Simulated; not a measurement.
# One shape, several levels: singlet [BNH3]+

Aim: a comparison of 3 runs (BHLYP/STO-3G, BCCD(T)/STO-3G, CCSDT/STO-3G) of singlet [BNH3]+. 

Program for the calculation: unnamed code.

53 further runs of the same task are left out: 53 set aside as unsound or not needed.

### Step 1. Starting point

[BNH3]+: 5 atoms, total charge +1, spin state singlet. SMILES of the parent species: `B[NH]`. The coordinates come from a PBE0-D4/def2-TZVP relaxation. That shape belongs to the parent species and isn't relaxed for this state.

Bond lengths: B1–N2 1.329 Å, B1–H3 1.210 Å, B1–H4 1.204 Å, N2–H5 0.999 Å. Angles: B1–N2–H5 163.9°, N2–B1–H3 118.8°, N2–B1–H4 121.2°, H3–B1–H4 119.9°.

### Step 2. A single-point energy at BHLYP/STO-3G (run 1)

Input file job.yaml:

```yaml
crystal:
  periodic: [false, false, false]
  atoms:
    - symbol: B
      position_ang: [-0.310800, -0.370100, -0.091600]
    - symbol: "N"
      position_ang: [0.531200, 0.655200, -0.019800]
    - symbol: H
      position_ang: [-0.414800, -1.107400, 0.862500]
    - symbol: H
      position_ang: [-0.964100, -0.573100, -1.081900]
    - symbol: H
      position_ang: [1.208400, 1.321700, 0.289300]
basis:
  gaussian: {orbitals: STO-3G}
total_charge: 1
hamiltonian: {xc: {name: BHLYP}}
accuracy: high
```

On the command line:

```sh
dft run job.yaml --threads 1 --pin off --max-ram 2610MiB --events-out events.jsonl --progress --plain --runs-dir runs
```

The log of the run:

```text
Warning: RAYON_NUM_THREADS=1 ignored (pool sized by the plan → 1); use --threads N
Functional definition: BHLYP
  name "BHLYP"
  parameter a = 0.5
  exchange = (1 - a)*b88_x + a*exact_x
  correlation = lyp_c
207 factors; integrals over basis functions are off by at most 9.2e-9 eV
mean field evaluation 1: about -2169.7329 eV, gradient 3.6e1 eV
mean field evaluation 2: about -2162.9029 eV, gradient 6.2e1 eV
mean field evaluation 4: about -2174.5558 eV, gradient 1.4e0 eV
mean field evaluation 8: about -2174.5324 eV, gradient 5.1e-2 eV
mean field evaluation 16: about -2174.5324 eV, gradient 1.7e-6 eV
mean field -2174.53238416 eV, -79.9125911669 hartree, gradient 5.3e-8 eV, S^2 0.000000; 0 other end points of the search recorded, 0 dependent functions left out
reference -2174.53240127 eV, -79.9125917956 hartree; 7, 7 occupied and 6, 6 virtual orbitals, 207 factors
Total energy: -2174.53240127 eV, -79.9125917956 hartree
```

Run time: 0.68 s. Hardware: 1 thread of Arm Neoverse V1, shared host.

### Step 3. A single-point energy at BCCD(T)/STO-3G (run 2)

Input file job.yaml:

```yaml
crystal:
  periodic: [false, false, false]
  atoms:
    - {symbol: B, position_ang: [-0.310800, -0.370100, -0.091600]}
    - {symbol: "N", position_ang: [0.531200, 0.655200, -0.019800]}
    - {symbol: H, position_ang: [-0.414800, -1.107400, 0.862500]}
    - {symbol: H, position_ang: [-0.964100, -0.573100, -1.081900]}
    - {symbol: H, position_ang: [1.208400, 1.321700, 0.289300]}
basis:
  gaussian:
    orbitals: STO-3G
total_charge: 1
correlation:
  method: bccd_t
  frozen_orbitals: {B: 1, H: 0, "N": 1}
accuracy: high
scf:
  omitted_lower_state_checks: [cluster_reference, increment]
```

On the command line:

```sh
dft run job.yaml --threads 1 --pin off --max-ram 2610MiB --events-out events.jsonl --progress --plain --runs-dir runs
```

The log of the run:

```text
Warning: RAYON_NUM_THREADS=1 ignored (pool sized by the plan → 1); use --threads N
[... 12 lines left out ...]
2 core orbitals not correlated: weight in the atoms' cores, before any rotation towards them, 1.000 or more for the frozen orbitals, at most 0.000 for the correlated occupied ones
[... 34 lines left out ...]
Total energy: -2166.32532725 eV, -79.6109873882 hartree
Checks for a lower state left out: cluster_reference, increment
```

Run time: 0.14 s. Hardware: 1 thread of Arm Neoverse V1, shared host.

### Step 4. The energy at CCSDT/STO-3G (run 3)

Input file in.yaml:

```yaml
crystal:
  periodic: [false, false, false]
  atoms:
    - {symbol: B, position_ang: [-0.310800, -0.370100, -0.091600]}
    - {symbol: N, position_ang: [0.531200, 0.655200, -0.019800]}
    - {symbol: H, position_ang: [-0.414800, -1.107400, 0.862500]}
    - {symbol: H, position_ang: [-0.964100, -0.573100, -1.081900]}
    - {symbol: H, position_ang: [1.208400, 1.321700, 0.289300]}
basis:
  gaussian: {orbitals: STO-3G}
total_charge: 1
correlation: {method: ccsdt, frozen_orbitals: {B: 1, H: 0, "N": 1}}
accuracy: high
scf: {omitted_lower_state_checks: [cluster_reference, increment]}
```

On the command line:

```sh
dft run in.yaml --threads 1 --pin off --max-ram 2610MiB --events-out events.jsonl --progress --plain --runs-dir runs
```

The log of the run:

```text
Warning: RAYON_NUM_THREADS=1 ignored (pool sized by the plan → 1); use --threads N
[... 12 lines left out ...]
2 core orbitals not correlated: weight in the atoms' cores, before any rotation towards them, 1.000 or more for the frozen orbitals, at most 0.000 for the correlated occupied ones
[... 32 lines left out ...]
Total energy: -2166.41138817 eV, -79.6141500687 hartree
Checks for a lower state left out: cluster_reference, increment
```

It took 0.18 s on 1 thread of Arm Neoverse V1, shared host.

### Step 5. All runs side by side

```csv
run,level,frozen core orbitals,energy (Eh),wall time
1,BHLYP/STO-3G,–,-79.912592,0.68 s
2,BCCD(T)/STO-3G,2,-79.610987,0.14 s
3,CCSDT/STO-3G,2,-79.614150,0.18 s
```

### Step 6. Outcome

```
                                          quantity         value
                               run 3: total energy  -79.61415 Eh
run 3: correlation energy (2 core orbitals frozen)    -141.3 mEh
                              run 3: T1 diagnostic         0.068
```

What this shows: In runs 2, 3 the log says that unrestricted orbitals would lower the reference, so the values rest on an unstable closed-shell determinant (other closed-shell runs at this shape may share the fault). In runs 1, 2, 3 the basis is minimal, so the values are rough. All runs together took 1 s, the longest 0.68 s.
